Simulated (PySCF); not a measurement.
**The first ionisation energy along the halogens**

All values are computed (PySCF 2.14, energy differences of UHF-based or UKS calculations, no spin-orbit coupling). Values in eV. The last column holds reference values (NIST; (s) semi-empirical, (t) theoretical, else measured). Unmarked ones compare directly (S terms, centres of terms, or small fine structure); those marked * lie between the lowest fine-structure levels and include a spin-orbit shift.

```json
{"element": "F (aug-cc-pwCVTZ, non-relativistic)", "configurations": "[He] 2s2 2p5 → [He] 2s2 2p4", "UHF": "15.668", "PBE0": "17.459", "r2SCAN": "17.561", "SCS-MP2 (valence)": "17.312", "SCS-MP2 (valence and next inner shell)": "17.320", "CCSD(T) (valence)": "17.272", "reference": "17.427"}
{"element": "Cl (aug-cc-pwCVTZ, non-relativistic)", "configurations": "[Ne] 3s2 3p5 → [Ne] 3s2 3p4", "UHF": "11.770", "PBE0": "12.961", "r2SCAN": "13.006", "SCS-MP2 (valence)": "12.773", "SCS-MP2 (valence and next inner shell)": "12.788", "CCSD(T) (valence)": "12.781", "reference": "12.974"}
{"element": "Br (aug-cc-pwCVTZ-PP with ECP10MDF, ECP)", "configurations": "[Ar] 3d10 4s2 4p5 → [Ar] 3d10 4s2 4p4", "UHF": "10.714", "PBE0": "11.769", "r2SCAN": "11.836", "SCS-MP2 (valence)": "11.585", "SCS-MP2 (valence and next inner shell)": "11.640", "CCSD(T) (valence)": "11.625", "reference": "11.844"}
{"element": "At (aug-cc-pwCVTZ-PP with ECP60MDF, ECP)", "configurations": "[Xe] 4f14 5d10 6s2 6p5 → [Xe] 4f14 5d10 6s2 6p4", "UHF": "8.972", "PBE0": "9.959", "r2SCAN": "9.925", "SCS-MP2 (valence)": "9.709", "SCS-MP2 (valence and next inner shell)": "9.829", "CCSD(T) (valence)": "9.774", "reference": "9.318 *"}
```

Problem. Fill in the row of I (aug-cc-pwCVTZ-PP with ECP28MDF, ECP) ([Kr] 4d10 5s2 5p5 → [Kr] 4d10 5s2 5p4).

Solution. UHF 9.538; PBE0 10.525; r2SCAN 10.531; SCS-MP2 (valence) 10.299; SCS-MP2 (valence and next inner shell) 10.388; CCSD(T) (valence) 10.354; reference 10.519 (eV).

For At a determinant mixes LS terms or the coupling is close to jj, so these rows are model values.

"Valence" correlates the outer s and p shells and, in groups 3 to 12 and the f block, the outer d or f shell, open or full, or the next shell where the ion has no valence electron left; the wider scheme adds the next inner shell.
